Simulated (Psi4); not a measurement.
# BN2H5 (SMILES NBN) at M06-2X/6-311+G(d,p)

Aim: the vertical singlet–triplet gap of BN2H5 at M06-2X/6-311+G**, from 2 runs. Input form: a QCSchema input.

The calculation is run with Psi4 1.11.

2 further runs of the same task are left out: 2 set aside as unsound or not needed.

## Step 1: The molecule

BN2H5: 8 atoms, total charge 0, spin state singlet. SMILES: `NBN`. Geometry: relaxed at PBE0-D4/def2-TZVP.

Bond lengths: N1–B2 1.409 Å, B2–N3 1.409 Å, N1–H4 1.005 Å, N1–H5 1.002 Å, B2–H6 1.200 Å, N3–H7 1.003 Å, N3–H8 1.005 Å. Angles: N1–B2–N3 122.9°, N1–B2–H6 118.5°, N3–B2–H6 118.5°, B2–N1–H4 124.5°, B2–N1–H5 121.9°, B2–N3–H7 121.9°, B2–N3–H8 124.5°, H4–N1–H5 113.6°, H7–N3–H8 113.6°.

## Step 2: Energy and forces at M06-2X/6-311+G(d,p)

File bh5n2.json:

```json
{
  "schema_name": "qcschema_input",
  "schema_version": 1,
  "molecule": {
    "schema_name": "qcschema_molecule",
    "schema_version": 2,
    "symbols": ["N", "B", "N", "H", "H", "H", "H", "H"],
    "geometry": [-1.83492407, 0.97604354, -1.09811985, 0.36698481, 0.73056812, 0.37889009, 1.6028657, -1.59719652, 0.75853607, -2.69626123, -0.46203804, -1.9906375, -2.69078103, 2.64731733, -1.34869754, 1.22775506, 2.58627917, 1.35682336, 3.16850379, -1.73817009, 1.81583783, 1.02990074, -3.25089585, 0.02192082],
    "molecular_charge": 0,
    "molecular_multiplicity": 1,
    "fix_symmetry": "c1",
    "fix_com": true,
    "fix_orientation": true
  },
  "driver": "gradient",
  "model": {
    "method": "m06-2x",
    "basis": "6-311+G**"
  },
  "keywords": {
    "puream": true,
    "e_convergence": 1e-09,
    "d_convergence": 1e-08,
    "scf_type": "pk",
    "dft_radial_points": 99,
    "dft_spherical_points": 590,
    "scf_properties": ["LOWDIN_CHARGES", "MAYER_INDICES", "WIBERG_LOWDIN_INDICES"]
  }
}
```

The run is started by

```bash
$ psi4 --qcschema bh5n2.json -n 1 --memory 1600MB
```

stdout:

```text
[...]
  Running in c1 symmetry.
[...]
  Nuclear repulsion =   68.852594849825280
[...]
  Multiplicity = 1
[...]
  Nalpha       = 12
  Nbeta        = 12
[...]
    Number of basis functions: 96
[...]
   @RKS iter   1:  -137.07618144851332   -4.12747e-01   9.55999e-03 ADIIS/DIIS
[...]
   @RKS iter  11:  -137.42924310408569   -2.61480e-12   1.39555e-09 DIIS
[...]
    Orbital Energies [Eh]
    ---------------------
    Doubly Occupied:
       1A    -14.718542     2A    -14.718530     3A     -7.024522
       4A     -0.969959     5A     -0.936994     6A     -0.599883
       7A     -0.584093     8A     -0.556389     9A     -0.492089
      10A     -0.394717    11A     -0.380532    12A     -0.304649
[...]
  @RKS Final Energy:  -137.42924310408569
   => Energetics <=
    Nuclear Repulsion Energy =             68.8525948498252802
    One-Electron Energy =                -321.3404569070937669
    Two-Electron Energy =                 124.5977952515614220
    DFT Exchange-Correlation Energy =      -9.5391762983786155
    Empirical Dispersion Energy =           0.0000000000000000
    VV10 Nonlocal Energy =                  0.0000000000000000
    Total Energy =                       -137.4292431040856854
[...]
 Multipole Moments:
 ------------------------------------------------------------------------------------
     Multipole            Electronic (a.u.)      Nuclear  (a.u.)        Total (a.u.)
 ------------------------------------------------------------------------------------
 L = 1.  Multiply by 2.5417464519 to convert [e a0] to [Debye]
 Dipole X            :         -0.4391419            0.2496328           -0.1895091
 Dipole Y            :          0.5042398           -0.9127377           -0.4084979
 Dipole Z            :          0.4122839           -0.6273890           -0.2151052
 Magnitude           :                                                    0.4990536
[...]
  -Total Gradient:
     Atom            X                  Y                   Z
    ------   -----------------  -----------------  -----------------
       1        0.001589206310     0.000311246688     0.001166309620
       2       -0.002839495245    -0.006164570589    -0.003238817351
       3       -0.000659987915     0.001816726953    -0.000085596880
       4        0.000655907793     0.001568145018     0.000776963208
       5        0.000895530329    -0.001842779649     0.000244131392
       6        0.001216541452     0.002630595616     0.001385208611
       7       -0.001644869064     0.000105500449    -0.001118284378
       8        0.000796357591     0.001594929045     0.000880467620
[...]
```

The result, in JSON:

```text
{
 "driver": "gradient",
 "model": {
  "method": "m06-2x",
  "basis": "6-311+G**"
 },
 "success": true,
 "return_result": [0.0015892063098758326, 0.000311246687608748, 0.0011663096203111453, -0.002839495244943825, -0.006164570589092297, -0.0032388173511911297, -0.0006599879146618574, 0.0018167269527161727, -8.559688035580937e-05, 0.0006559077932361615, 0.0015681450176217165, 0.0007769632076944505, 0.000895530329103715, -0.0018427796489305787, 0.00024413139177650173, 0.0012165414515078882, 0.0026305956157297444, 0.0013852086108178535, -0.0016448690638600355, 0.00010550044877609584, -0.0011182843777973184, 0.0007963575912350862, 0.0015949290452152848, 0.0008804676198707687],
 "properties": {
  "calcinfo_nbasis": 96,
  "calcinfo_nmo": 96,
  "calcinfo_nalpha": 12,
  "calcinfo_nbeta": 12,
  "calcinfo_natom": 8,
  "nuclear_repulsion_energy": 68.85259484982528,
  "return_energy": -137.42924310408569,
  "return_gradient": [0.0015892063098758326, 0.000311246687608748, 0.0011663096203111453, -0.002839495244943825, -0.006164570589092297, -0.0032388173511911297, -0.0006599879146618574, 0.0018167269527161727, -8.559688035580937e-05, 0.0006559077932361615, 0.0015681450176217165, 0.0007769632076944505, 0.000895530329103715, -0.0018427796489305787, 0.00024413139177650173, 0.0012165414515078882, 0.0026305956157297444, 0.0013852086108178535, -0.0016448690638600355, 0.00010550044877609584, -0.0011182843777973184, 0.0007963575912350862, 0.0015949290452152848, 0.0008804676198707687],
  "scf_one_electron_energy": -321.34045690709377,
  "scf_two_electron_energy": 124.59779525156142,
  "scf_xc_energy": -9.539176298378615,
  "scf_dipole_moment": [-0.18950912086089966, -0.40849789104397827, -0.21510515938461983],
  "scf_total_energy": -137.42924310408569,
  "scf_total_gradient": [0.0015892063098758326, 0.000311246687608748, 0.0011663096203111453, -0.002839495244943825, -0.006164570589092297, -0.0032388173511911297, -0.0006599879146618574, 0.0018167269527161727, -8.559688035580937e-05, 0.0006559077932361615, 0.0015681450176217165, 0.0007769632076944505, 0.000895530329103715, -0.0018427796489305787, 0.00024413139177650173, 0.0012165414515078882, 0.0026305956157297444, 0.0013852086108178535, -0.0016448690638600355, 0.00010550044877609584, -0.0011182843777973184, 0.0007963575912350862, 0.0015949290452152848, 0.0008804676198707687],
  "scf_iterations": 11
 }
}
```

Wall time 32 s (1 thread of Intel Xeon 6975P-C (Granite Rapids), shared host); peak memory 0.85 GiB.

## Step 3: The triplet: the energy at UM06-2X/6-311+G(d,p)

File bh5n2.json:

```json
{
 "schema_name": "qcschema_input",
 "schema_version": 1,
 "molecule": {
  "schema_name": "qcschema_molecule",
  "schema_version": 2,
  "symbols": ["N", "B", "N", "H", "H", "H", "H", "H"],
  "geometry": [-1.83492407, 0.97604354, -1.09811985, 0.36698481, 0.73056812, 0.37889009, 1.6028657, -1.59719652, 0.75853607, -2.69626123, -0.46203804, -1.9906375, -2.69078103, 2.64731733, -1.34869754, 1.22775506, 2.58627917, 1.35682336, 3.16850379, -1.73817009, 1.81583783, 1.02990074, -3.25089585, 0.02192082],
  "molecular_charge": 0,
  "molecular_multiplicity": 3,
  "fix_symmetry": "c1",
  "fix_com": true,
  "fix_orientation": true
 },
 "driver": "energy",
 "model": {
  "method": "m06-2x",
  "basis": "6-311+G**"
 },
 "keywords": {
  "reference": "uks",
  "puream": true,
  "e_convergence": 1e-09,
  "d_convergence": 1e-08,
  "scf_type": "pk",
  "dft_radial_points": 99,
  "dft_spherical_points": 590,
  "maxiter": 200
 }
}
```

The run is started by

```bash
$ psi4 --qcschema bh5n2.json -n 1 --memory 1600MB
```

stdout:

```text
[...]
  Running in c1 symmetry.
[...]
  Nuclear repulsion =   68.852594849825280
[...]
  Multiplicity = 3
[...]
  Nalpha       = 13
  Nbeta        = 11
[...]
    Number of basis functions: 96
[...]
   @UKS iter   1:  -136.87249506643653   -2.09061e-01   8.12027e-03 DIIS/ADIIS
[...]
   @UKS iter  19:  -137.20156375193469   -1.09424e-11   8.15935e-09 DIIS
[...]
   @S^2 Observed:                2.038235847E+00
[...]
    Orbital Energies [Eh]
    ---------------------
    Alpha Occupied:
       1A    -14.859718     2A    -14.859700     3A     -7.112065
       4A     -1.098714     5A     -1.068933     6A     -0.710038
       7A     -0.687047     8A     -0.664915     9A     -0.611103
      10A     -0.514986    11A     -0.471442    12A     -0.457118
      13A     -0.098129
    Alpha Virtual:
      14A     -0.008809    15A      0.010007    16A      0.015696
      17A      0.045275    18A      0.069603    19A      0.084623
      20A      0.102201    21A      0.115487    22A      0.118947
      23A      0.124070    24A      0.145360    25A      0.150498
[...]
  @UKS Final Energy:  -137.20156375193469
   => Energetics <=
    Nuclear Repulsion Energy =             68.8525948498252802
    One-Electron Energy =                -318.7257087878827519
    Two-Electron Energy =                 122.1035279171338459
    DFT Exchange-Correlation Energy =      -9.4319777310110364
    Empirical Dispersion Energy =           0.0000000000000000
    VV10 Nonlocal Energy =                  0.0000000000000000
    Total Energy =                       -137.2015637519346853
[...]
 Multipole Moments:
 ------------------------------------------------------------------------------------
     Multipole            Electronic (a.u.)      Nuclear  (a.u.)        Total (a.u.)
 ------------------------------------------------------------------------------------
 L = 1.  Multiply by 2.5417464519 to convert [e a0] to [Debye]
 Dipole X            :          0.2334909            0.2496328            0.4831237
 Dipole Y            :          1.9573383           -0.9127377            1.0446006
 Dipole Z            :          1.1768474           -0.6273890            0.5494583
 Magnitude           :                                                    1.2753444
[...]
```

The result, in JSON:

```text
{
 "driver": "energy",
 "model": {
  "method": "m06-2x",
  "basis": "6-311+G**"
 },
 "success": true,
 "return_result": -137.20156375193469,
 "properties": {
  "calcinfo_nbasis": 96,
  "calcinfo_nmo": 96,
  "calcinfo_nalpha": 13,
  "calcinfo_nbeta": 11,
  "calcinfo_natom": 8,
  "nuclear_repulsion_energy": 68.85259484982528,
  "return_energy": -137.20156375193469,
  "scf_one_electron_energy": -318.72570878788275,
  "scf_two_electron_energy": 122.10352791713385,
  "scf_xc_energy": -9.431977731011036,
  "scf_dipole_moment": [0.4831236809505485, 1.0446006066108173, 0.5494583348192127],
  "scf_total_energy": -137.20156375193469,
  "scf_iterations": 19
 }
}
```

Run time: 62 s. Hardware: 1 thread of Intel Xeon 6975P-C (Granite Rapids), shared host; peak memory 0.85 GiB.

## Step 4: Summary of results

At M06-2X/6-311+G**:

| quantity | value |
| --- | --- |
| singlet: total energy | -137.42924 Eh |
| singlet: dipole moment | 1.27 D |
| singlet: HOMO energy | -8.29 eV |
| singlet: LUMO energy | 0.19 eV |
| singlet: HOMO–LUMO gap | 8.48 eV |
| singlet: largest force on an atom | 0.387 eV/Å |
| triplet: total energy | -137.20156 Eh |
| triplet: dipole moment | 3.24 D |
| triplet: HOMO energy (highest over α and β) | -2.67 eV |
| triplet: ⟨S²⟩ | 2.038 |
| vertical energy of the triplet above the singlet | 6.195 eV |

In words: At this shape the triplet lies 6.20 eV (143 kcal/mol) above the singlet. The largest force (singlet) is 0.39 eV/Å: the shape isn't a stationary point for this species at this level.
